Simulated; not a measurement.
Strength of the C–S bond: CH3O2S → CH3 + SO2

Species: CH3O2S `C[S](=O)=O`, doublet; CH3 (methyl radical) `[CH3]`, doublet; SO2 (sulfur dioxide) `O=S=O`, singlet. 

Shapes, held fixed at every level: PBE0-D4/def2-TZVP. Programs: an electronic-structure code. The zero-point and thermal change to 298 K, harmonic and unscaled (PBE0-D4/def2-TZVP), is -16.2 kJ/mol.

| level | kind | ΔH(298 K) (kJ/mol) | less CCSD(T)/CBS estimate | core time (sum over the molecules) |
| --- | --- | --- | --- | --- |
| BHLYP-D4/def2-TZVPP | global hybrid | +82.3 | +14.9 | 13 s |
| PBE0-D4/def2-TZVPP | global hybrid | +100.8 | +33.4 | 16 s |
| r2SCAN0-D4/def2-TZVPP | global hybrid | +94.2 | +26.8 | 21 s |
| MP2/def2-TZVPP | perturbation theory | +60.2 | -7.2 | – |
| CCSD(T)/def2-TZVPP | coupled cluster or CI | +61.2 | -6.2 | 5.2 min |
| CCSD/def2-TZVPP | coupled cluster or CI | +60.0 | -7.4 | – |
| CCSD(T)/CBS estimate | coupled cluster or CI | +67.4 | 0.0 | 6.8 min |

The highest level, CCSD(T)/CBS estimate, gives ΔH(298 K) = +67.4 kJ/mol; the levels span +60.0 to +100.8. A fragment pairs its electrons up again, so this isn't a typical strength of such a bond. The column of differences is taken from that level and isn't an error. No measured value is set beside it here. Open shells run unrestricted unless RO is named. The CBS estimate extrapolates MP2 from def2-TZVPP and def2-QZVPP and adds CCSD(T) − MP2 in the triple-zeta set, cores frozen. Core time is wall time times threads, on shared x86 and Arm servers, and rough.

Timing: 15 of the runs behind this (inputs of 3 to 7 atoms) needed 0.35 s to 2.5 min of wall time each (median 3.1 s), on 2 threads of AMD EPYC 7R13 (where recorded). Of these: BHLYP-D4/def2-TZVPP single point (3 runs), 0.35 to 4.9 s each; PBE0-D4/def2-TZVP vibrational analysis (3 runs), 3.1 s to 2.1 min each. This isn't a like-for-like benchmark. Some hosts were shared, and the program was a development build.
